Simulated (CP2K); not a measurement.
# MgSiH4O (SMILES [MgH][O][SiH3]): PM6

Aim: the energy change on altering one bond length of MgSiH4O at PM6, from 2 runs. 

Program for the calculation: CP2K 2026.2.

1 further run of the same task is left out (set aside as unsound or not needed).

## (1) The structure to begin with

MgSiH4O: 7 atoms, total charge 0, spin state singlet. SMILES: `[MgH][O][SiH3]`. Geometry: relaxed at PBE0-D4/def2-TZVP.

Bond lengths: Mg1–O2 1.794 Å, O2–Si3 1.611 Å, Mg1–H4 1.687 Å, Si3–H5 1.493 Å, Si3–H6 1.493 Å, Si3–H7 1.492 Å. Angles: Mg1–O2–Si3 179.9°, O2–Mg1–H4 180.0°, O2–Si3–H5 111.4°, O2–Si3–H6 111.5°, O2–Si3–H7 111.5°, H5–Si3–H6 107.4°, H5–Si3–H7 107.4°, H6–Si3–H7 107.4°.

## (2) Energy and gradient at PM6

Input file molecule.pdb:

```
HETATM    1 Mg   MOL A   1      -1.996  -0.731  -0.536  1.00  0.00          MG
HETATM    2 O    MOL A   1      -0.357  -0.143  -0.103  1.00  0.00           O
HETATM    3 Si   MOL A   1       1.114   0.387   0.286  1.00  0.00          SI
HETATM    4 H    MOL A   1      -3.537  -1.284  -0.944  1.00  0.00           H
HETATM    5 H    MOL A   1       1.836   0.919  -0.908  1.00  0.00           H
HETATM    6 H    MOL A   1       1.050   1.486   1.295  1.00  0.00           H
HETATM    7 H    MOL A   1       1.952  -0.703   0.866  1.00  0.00           H
END
```

Input file run.inp:

```
&GLOBAL
   PROJECT run
   RUN_TYPE ENERGY_FORCE
   PRINT_LEVEL MEDIUM
&END

&FORCE_EVAL
   METHOD QS
   &DFT
      CHARGE 0
      MULTIPLICITY 1
      &QS
         METHOD PM6
         EPS_DEFAULT 1.0E-10
         &SE
            &COULOMB
               CUTOFF [angstrom] 50
               RC_RANGE [angstrom] 0
            &END
            &EXCHANGE
               CUTOFF [angstrom] 50
               RC_RANGE [angstrom] 0
            &END
         &END
      &END
      &POISSON
         PERIODIC NONE
         POISSON_SOLVER ANALYTIC
      &END
      &SCF
         SCF_GUESS ATOMIC
         EPS_SCF 1.0E-06
         MAX_SCF 50
         &OT ON
            MINIMIZER DIIS
            PRECONDITIONER FULL_ALL
         &END
         &OUTER_SCF
            EPS_SCF 1.0E-06
            MAX_SCF 10
         &END
      &END
      &PRINT
         &MOMENTS
            PERIODIC F
            REFERENCE COM
            MAX_MOMENT 1
         &END
         &MO_CUBES
            NLUMO 3
            NHOMO -1
            WRITE_CUBE F
         &END
         &HIRSHFELD OFF
         &END
      &END
   &END
   &SUBSYS
      &CELL
         ABC [angstrom] 15.5 12.8 12.2
         PERIODIC NONE
      &END
      &TOPOLOGY
         COORD_FILE_NAME molecule.pdb
         COORD_FILE_FORMAT PDB
         CONN_FILE_FORMAT OFF
         &CENTER_COORDINATES
         &END
      &END
   &END
   &PRINT
      &FORCES ON
      &END
   &END
&END
```

The run is started by

```
$ OMP_NUM_THREADS=1 cp2k.psmp -i run.inp -o run.out
```

Log, shortened:

```text
CP2K| version string:                                       CP2K version 2026.2
[...]
 GLOBAL| Method name                                                        CP2K
[...]
 GLOBAL| Run type                                                   ENERGY_FORCE
[...]
                             - Atoms:                                          7
[...]
                             - Spherical basis functions:                     21
[...]
 Number of electrons:                                                         16
[...]
     1 OT DIIS     0.15E+00    0.0     0.34833225       -13.3154643032 -1.33E+01
[...]
     4 OT DIIS     0.15E+00    0.0     0.00000038       -16.3193812626 -9.52E-11
  *** SCF run converged in     4 steps ***
  Core-core repulsion energy [eV]:                            511.25092952226305
  Core Hamiltonian energy [eV]:                              -720.78775584892867
  Two-electron integral energy [eV]:                         -469.07224302161092
  Electronic energy [eV]:                                    -955.32387735973418
  Total energy [eV]:                                         -444.07294783747113
  Atomic reference energy [eV]:                               440.41456791429295
  Heat of formation [kcal/mol]:                               -84.36425188987354
[...]
 SE_DIPOLE| Moment [Debye]          4.05321047       1.45620060       1.07001865
 SE_DIPOLE| Derivative [a.u.]       0.00000000       0.00000000       0.00000000
 *** WARNING in qs_scf_post_se.F:140 :: Printing of MO cube files not ***
 *** implemented for Semi-Empirical method.                           ***
 ENERGY| Total FORCE_EVAL ( QS ) energy [hartree]            -16.319381262581754
 FORCES| Atomic forces [hartree/bohr]
 FORCES|   Atom     x               y               z               |f|
 FORCES|      1  1.21331587E-02  4.34580566E-03  3.19364485E-03   1.32777609E-02
 FORCES|      2  9.79635348E-03  3.54919430E-03  2.61914831E-03   1.07436148E-02
 FORCES|      3 -2.43364518E-03 -5.32067735E-04 -7.42362571E-04   2.59938976E-03
 FORCES|      4 -1.02111179E-03 -3.65672358E-04 -2.64684649E-04   1.11644235E-03
 FORCES|      5 -7.51674467E-03 -4.33176880E-03  6.17083268E-03   1.06463537E-02
 FORCES|      6 -2.91355193E-03 -7.66495104E-03 -6.80507678E-03   1.06559528E-02
 FORCES|      7 -8.04445862E-03  4.99945998E-03 -4.17150184E-03   1.03493643E-02
 FORCES| Sum     1.11022302E-16 -1.38777878E-17  0.00000000E+00
 FORCES| Total atomic force                                       1.11886302E-16
[...]
```

It took 1.4 s on 1 thread of Intel Xeon 6975P-C (Granite Rapids), shared host; peak memory 0.19 GiB.

## (3) The distorted shape

Input file molecule.pdb:

```
HETATM    1 Mg   MOL A   1      -1.924  -0.678  -0.656  1.00  0.00          MG
HETATM    2 O    MOL A   1      -0.285  -0.090  -0.222  1.00  0.00           O
HETATM    3 Si   MOL A   1       1.186   0.441   0.166  1.00  0.00          SI
HETATM    4 H    MOL A   1      -3.465  -1.230  -1.064  1.00  0.00           H
HETATM    5 H    MOL A   1       1.836   0.919  -0.908  1.00  0.00           H
HETATM    6 H    MOL A   1       1.122   1.539   1.175  1.00  0.00           H
HETATM    7 H    MOL A   1       2.024  -0.650   0.746  1.00  0.00           H
END
```

Input file calc.inp:

```
&GLOBAL
   PROJECT_NAME calc
   RUN_TYPE ENERGY_FORCE
   PRINT_LEVEL MEDIUM
&END

&FORCE_EVAL
   METHOD QUICKSTEP
   &DFT
      CHARGE 0
      MULTIPLICITY 1
      &QS
         METHOD PM6
         EPS_DEFAULT 1.0E-10
         &SE
            &COULOMB
               CUTOFF [angstrom] 50
               RC_RANGE [angstrom] 0
            &END
            &EXCHANGE
               CUTOFF [angstrom] 50
               RC_RANGE [angstrom] 0
            &END
         &END
      &END
      &POISSON
         PERIODIC NONE
         POISSON_SOLVER ANALYTIC
      &END
      &SCF
         SCF_GUESS ATOMIC
         EPS_SCF 1.0E-06
         MAX_SCF 50
         &OT ON
            MINIMIZER DIIS
            PRECONDITIONER FULL_ALL
         &END
         &OUTER_SCF
            EPS_SCF 1.0E-06
            MAX_SCF 10
         &END
      &END
      &PRINT
         &MOMENTS
            PERIODIC F
            REFERENCE COM
            MAX_MOMENT 1
         &END
         &MO_CUBES
            NLUMO 3
            NHOMO -1
            WRITE_CUBE F
         &END
         &HIRSHFELD OFF
         &END
      &END
   &END
   &SUBSYS
      &CELL
         ABC [angstrom] 15.5 12.8 12.2
         PERIODIC NONE
      &END
      &TOPOLOGY
         COORD_FILE_NAME molecule.pdb
         COORD_FILE_FORMAT PDB
         CONN_FILE_FORMAT OFF
         &CENTER_COORDINATES
         &END
      &END
   &END
   &PRINT
      &FORCES ON
      &END
   &END
&END
```

The run is started by

```
$ OMP_NUM_THREADS=1 cp2k.psmp -i calc.inp -o calc.out
```

Log, shortened:

```text
CP2K| version string:                                       CP2K version 2026.2
[...]
 GLOBAL| Method name                                                        CP2K
[...]
 GLOBAL| Run type                                                   ENERGY_FORCE
[...]
                             - Atoms:                                          7
[...]
                             - Spherical basis functions:                     21
[...]
 Number of electrons:                                                         16
[...]
     1 OT DIIS     0.15E+00    0.0     0.34739971       -13.3038656400 -1.33E+01
[...]
     4 OT DIIS     0.15E+00    0.0     0.00000028       -16.3152998504 -5.16E-11
  *** SCF run converged in     4 steps ***
  Core-core repulsion energy [eV]:                            515.30018668546484
  Core Hamiltonian energy [eV]:                              -721.58083748359013
  Two-electron integral energy [eV]:                         -475.36247232988319
  Electronic energy [eV]:                                    -959.26207364853190
  Total energy [eV]:                                         -443.96188696306700
  Atomic reference energy [eV]:                               440.41456791429295
  Heat of formation [kcal/mol]:                               -81.80312708050722
[...]
 SE_DIPOLE| Moment [Debye]          4.07558352       1.45223259       1.12476452
 SE_DIPOLE| Derivative [a.u.]       0.00000000       0.00000000       0.00000000
[...]
 ENERGY| Total FORCE_EVAL ( QS ) energy [hartree]            -16.315299850366504
 FORCES| Atomic forces [hartree/bohr]
 FORCES|   Atom     x               y               z               |f|
 FORCES|      1  1.21650924E-02  4.36429559E-03  3.22820692E-03   1.33213313E-02
 FORCES|      2  1.06899423E-02  3.88110719E-03  3.07552834E-03   1.17812026E-02
 FORCES|      3 -2.75866646E-02 -1.90493395E-02  3.81906392E-02   5.08175789E-02
 FORCES|      4 -1.11967970E-03 -4.06560595E-04 -2.98596460E-04   1.22806107E-03
 FORCES|      5  1.67133325E-02  1.36488011E-02 -3.44198615E-02   4.06245261E-02
 FORCES|      6 -2.86140909E-03 -7.45064858E-03 -6.08907698E-03   1.00387591E-02
 FORCES|      7 -8.00061383E-03  5.01234483E-03 -3.68683955E-03   1.01353938E-02
 FORCES| Sum     2.77555756E-17 -4.16333634E-17  6.93889390E-18
 FORCES| Total atomic force                                       5.05159101E-17
[...]
```

It took 1.3 s on 1 thread of Intel Xeon 6975P-C (Granite Rapids), shared host; peak memory 0.19 GiB.

## (4) Outcome

Level: PM6.

```
                                                          quantity           value
                                         first shape: total energy    -16.31938 Eh
                                        first shape: dipole moment          4.44 D
            first shape: heat of formation at this unrelaxed shape  -84.4 kcal/mol
                             first shape: largest force on an atom      0.683 eV/Å
                                     distorted shape: total energy    -16.31530 Eh
                                    distorted shape: dipole moment          4.47 D
        distorted shape: heat of formation at this unrelaxed shape  -81.8 kcal/mol
                         distorted shape: largest force on an atom      2.613 eV/Å
energy change with the Si3–H5 bond shortened from 1.493 to 1.343 Å        0.111 eV
```

**Reading.** With the Si3–H5 bond shortened from 1.493 to 1.343 Å the energy rises by 0.11 eV (2.6 kcal/mol). The first shape isn't relaxed at this level, so the change isn't measured from a minimum. The largest force (first shape) is 0.68 eV/Å: the shape isn't a stationary point for this species at this level.
